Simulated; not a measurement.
# Al2H (doublet): inputs that go wrong at distance Al1–H3 = 1.737 Å

1 input is run for Al2H (doublet) as typed; the log has to tell whether the result can be used and what must change.

Method: the settings change from run to run; program: unnamed code, Gaussian basis.

22 further runs of the same task are left out: 17 that didn't finish, 5 set aside as unsound or not needed.

**1. The system**

The geometry derives from a PBE0/def2-TZVP stationary point (not a proven minimum). One bond is set to the value named and the two fragments are kept rigid.

3 atoms, charge 0, spin multiplicity 2.

Atoms are counted from 1 here; the program's logs count them from 0.

Bond lengths: Al1–Al2 2.677 Å, Al1–H3 1.737 Å. Angles: Al2–Al1–H3 180.0°.

**2. Try 1**

File in.yaml:

```yaml
crystal:
  periodic: [false, false, false]
  atoms:
    - {symbol: Al, position_ang: [0.000000, 0.000000, 0.313313]}
    - {symbol: Al, position_ang: [0.000000, 0.000000, -2.363625]}
    - {symbol: H, position_ang: [0.000000, 0.000000, 2.050313]}
basis:
  gaussian: {orbitals: 6-31G}
correlation: {active_space: {window: {electrons: 3, orbitals: 3}}}
scf: {lower_state_search: off}
magnetization: {spin_polarized: true, initial_magnetization: 1}
```

The run is started by

```sh
dft run in.yaml --threads 1 --pin off --events-out ev --progress --plain --max-ram 2393MiB
```

Log:

```text
Error: invalid value for `correlation.active_space`: it starts from restricted Hartree–Fock orbitals; set hamiltonian.xc: hf without magnetization.spin_polarized
```

Run time: 0.03 s. Hardware: 1 thread of Arm Neoverse V1, shared host.

Diagnosis: The run was refused. An active space is asked on unrestricted orbitals. To mend it, drop spin_polarized: true.

**3. Summary**

```csv
try,level,ended,cause,time
1,"CASSCF(3,3)/6-31G",refused,an active space is asked on unrestricted orbitals,0.03 s
```

1 refused.
